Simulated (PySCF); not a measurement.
Run record: geometry optimisation, `CC/C=C/OC`.

Method: PBE0-D3(BJ)/def2-SVP geometry optimisation, gas phase (PySCF 2.14.0). Start geometry: GFN2-xTB. The input is one job of a driver script: a line of settings, then coordinates in Å.

Input:
```
{"job": {"xc": "PBE0", "basis": "def2-SVP", "d3": "d3bj", "grid": 1, "kind": "geom"}, "charge": 0, "multiplicity": 1}
C     -1.904902     0.423997    -1.468033
C     -1.632863     0.020942    -0.018830
C     -0.170628     0.070338     0.299541
C      0.524497    -0.999621     0.657382
O      1.843878    -1.094983     0.969997
C      2.608573     0.083964     0.916558
H     -1.404005    -0.258567    -2.150486
H     -2.972101     0.400479    -1.676195
H     -1.539934     1.430645    -1.659433
H     -2.013314    -0.986408     0.158092
H     -2.169412     0.706127     0.644149
H      0.293176     1.040747     0.202649
H      0.061852    -1.973507     0.747978
H      3.621679    -0.199173     1.197336
H      2.614324     0.509519    -0.092234
H      2.231580     0.834447     1.619167
```

**Question.** Give the output.

**Answer.** 
```
step   0  E = -271.23001534  max force = 0.023009
step   1  E = -271.23171615  max force = 0.003450
step   2  E = -271.23173537  max force = 0.000984
step   3  E = -271.23174091  max force = 0.000757
step   4  E = -271.23174808  max force = 0.000555
step   5  E = -271.23173421  max force = 0.001181
step   6  E = -271.23174801  max force = 0.000246
optimisation converged
```

Energies in Eh; «max force» is the largest Cartesian gradient component in Eh/bohr.

**Question.** Give the first gradient maximum in eV/Å.

**Answer.** With 1 Eh/bohr = 51.422 eV/Å, 1.183 eV/Å.

**Question.** At which steps does the energy rise by more than 1e-5 Eh?

**Answer.** At step 5 (+0.01 mEh).

Summary of the converged run: final energy -271.23175 Eh after 6 steps; dipole 0.99 D.

**Question.** Give the final coordinates.

**Answer.** 0.023 Å rms from the input after alignment:
```
atom  x, y, z in Å
C1    -2.6494    0.6782   -1.2982
C2    -2.3614    0.2780    0.1455
C3    -0.9062    0.3339    0.4959
C4    -0.2078   -0.7466    0.8715
O5     1.0941   -0.8280    1.1967
C6     1.8503    0.3466    1.1298
H7    -2.1438   -0.0002   -2.0029
H8    -3.7288    0.6551   -1.5153
H9    -2.2896    1.6985   -1.5080
H10   -2.7452   -0.7392    0.3335
H11   -2.9297    0.9433    0.8211
H12   -0.4149    1.3091    0.4141
H13   -0.6831   -1.7300    0.9535
H14    2.8771    0.0864    1.4175
H15    1.8560    0.7681    0.1081
H16    1.4650    1.1180    1.8214
```

**Question.** Estimate the wall time. Hardware: an Arm Neoverse V2 with one thread, no GPU, shared host.

**Answer.** About 36 s.
Labels such as C1 count atoms from 1, the log's own numbers from 0.
